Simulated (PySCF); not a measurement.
Structure with atom numbers: `[CH3:1][C:2](=[O:3])[C:4]#[N:5]`. Hydrogens are named by the atom that carries them.

Geometry: PBE0-D3(BJ)/def2-TZVP; GIAO shifts from PySCF 2.14, gas phase, non-relativistic, averaged over equivalent atoms.

At PBE0/pcSseg-2 (222 basis functions, 30 s wall time on 1 thread of an Arm Neoverse N1, shared host):
```json
{"atoms": "C2", "δ (ppm)": "186.8"}
{"atoms": "C4", "δ (ppm)": "121.4"}
{"atoms": "C1", "δ (ppm)": "35.7"}
{"atoms": "O3", "δ (ppm)": "714.2"}
{"atoms": "N5", "δ (ppm)": "306.3"}
{"atoms": "H(C1)", "δ (ppm)": "2.44"}
```

δ = σ(ref) − σ, references computed at the same level: 13C (σref 186.03) and 1H (σref 31.52) vs TMS; H2O for 17O (σref 329.54); 15N (σref 263.78) against NH3.

**Question.** What do these become at KT3/pcSseg-2?

**Answer.** 
```json
{"atoms": "C2", "δ at KT3/pcSseg-2": "172.0", "change": "-14.8"}
{"atoms": "C4", "δ at KT3/pcSseg-2": "110.5", "change": "-10.9"}
{"atoms": "C1", "δ at KT3/pcSseg-2": "34.3", "change": "-1.4"}
{"atoms": "O3", "δ at KT3/pcSseg-2": "641.9", "change": "-72.3"}
{"atoms": "N5", "δ at KT3/pcSseg-2": "278.8", "change": "-27.5"}
{"atoms": "H(C1)", "δ at KT3/pcSseg-2": "2.41", "change": "-0.03"}
```

Referencing at the same level of theory: 13C (σref 183.24) and 1H (σref 31.63) vs TMS; H2O for 17O (σref 325.30); 15N (σref 261.05) vs NH3.

The largest change is at O3 (carbonyl oxygen of an acyl cyanide). Cost: 222 basis functions, 36 s wall time on 1 thread of an Arm Neoverse N1, shared host. The order of the carbon signals is the same at both levels.

Unscaled 17O shifts of doubly bonded oxygen tend to come out too high, by tens of ppm or more. Experimental scales use liquid or dissolved standards, which lie at an offset from isolated NH3 (liquid NH3: subtract about 20 ppm) and H2O (liquid H2O: subtract about 36 ppm). Unscaled 15N shifts of sp2 nitrogen come out 20 to 40 ppm too high even then.
